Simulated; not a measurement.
Consider the isomerisation: `FCC1CC1` → `C=CCCF`.

Calculated with an electronic-structure code (gas phase, PBE0-D4/def2-TZVP geometries, no zero-point term in ΔE). CCSD(T)/CBS is the MP2 limit (def2-TZVPP, def2-QZVPP) plus CCSD(T) − MP2 in def2-TZVPP, frozen cores. Functionals use def2-TZVPP. One conformer a species, not always the lowest.

(1) Is it downhill or uphill in electronic energy at CCSD(T)/CBS, and by how much? (Best estimate.)

(2) What do these levels give: r2SCAN-D4, PBE-QIDH, PBE, r2SCAN, RPA@PBE/def2-TZVPP, HF/def2-SVP, CCSD(T)/def2-SVP, HF/def2-TZVPP, HF/def2-QZVPP, SCS-MP2/def2-QZVPP, MP2/CBS(def2), CCSD/CBS(def2)? (Best estimate.)

(3) What do rigid-rotor, harmonic-oscillator terms from PBE0-D4/def2-TZVP frequencies (298.15 K, 1 bar) make of the CCSD(T)/CBS value? (Estimate.)

Largest T1 diagnostic among the species: 0.011.

## Answers

(1) Computed: Downhill: ΔE = -22.7 kJ/mol.

(2) The calculation gave: r2SCAN-D4 -12.1, PBE-QIDH -3.5, PBE -11.2, r2SCAN -12.0, RPA@PBE/def2-TZVPP -22.6, HF/def2-SVP -26.1, CCSD(T)/def2-SVP -20.3, HF/def2-TZVPP -33.3, HF/def2-QZVPP -33.3, SCS-MP2/def2-QZVPP -18.6, MP2/CBS(def2) -11.2, CCSD/CBS(def2) -22.0 kJ/mol.

(3) The program gave: ΔZPE = -3.3 kJ/mol, ΔH = -24.3 kJ/mol, ΔS = 14 J/(mol·K), ΔG = -28.5 kJ/mol.

From PBE to PBE0 (25 % exact exchange), in def2-TZVPP and without D4, ΔE moves by +5.9 kJ/mol. In def2-TZVPP, CCSD(T) changes the Hartree–Fock value by +11.8 kJ/mol (the triples alone add −0.7 kJ/mol) and MP2 changes it by +23.3 kJ/mol.

Wall-clock times of runs on species here (12 atoms): PBE0-D4/def2-TZVPP single point (2 runs), 1.9 to 2.6 s each; CCSD(T)/def2-SVP single point (2 runs), 4.1 to 5.5 s each; MP2/def2-QZVPP single point (2 runs), 19 to 23 s each; CCSD(T)/def2-TZVPP single point (2 runs), 2 to 2.9 min each. They ran on 4 threads of Arm Neoverse V1 or Arm Neoverse V2 (where recorded). Some hosts were shared with other jobs. The program was a development build.
